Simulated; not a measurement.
# Lattice constant a of Ge (P6₃/mmc, No. 194; start mp-1007760; another form than the element's usual one) at several levels of theory

No measured value is used here.

| level (code) | value (Å) |
|---|---|
| LDA | 3.959 |
| PBE | 4.058 |
| PBEsol | 3.998 |
| PBE-D3(BJ) | 4.014 |
| PBE-D4 | 4.011 |

LDA, PBE, PBEsol, PBE-D3(BJ), PBE-D4: the relaxation could not lower the start's symmetry, so the cell can be a saddle point above a distorted one. The program's density-functional and Hartree–Fock values are scalar-relativistic unless marked +SOC, with PAW data made under PBE.

A start named mp-… is a Materials Project structure, which can be a computed phase never made.

The program is an electronic-structure code.
